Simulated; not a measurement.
We consider rock-salt MgSe, described by r²SCAN-D4 (PAW).

Settings: plane-wave cutoff 560 eV, 10×10×10 k mesh, Fermi–Dirac smearing 0.01 eV, scalar-relativistic PAW data made under PBE.

Cell (relaxed at this level):

```xyz
2
Lattice="0.0000 2.7254 2.7254 2.7254 0.0000 2.7254 2.7254 2.7254 0.0000" Properties=species:S:1:pos:R:3 pbc="T T T"
Mg     0.0000     0.0000     0.0000
Se     2.7254     2.7254     2.7254
```

Task: Give the computed band gap, smallest direct gap on the k points sampled and width of the whole s-p valence band.

Result: 
- band gap = 2.50 eV (indirect)
- smallest direct gap on the k points sampled = 3.52 eV
- width of the whole s-p valence band = 13.39 eV

Spin–orbit coupling is not included.

The computed numbers hold no vibrational or temperature effects.
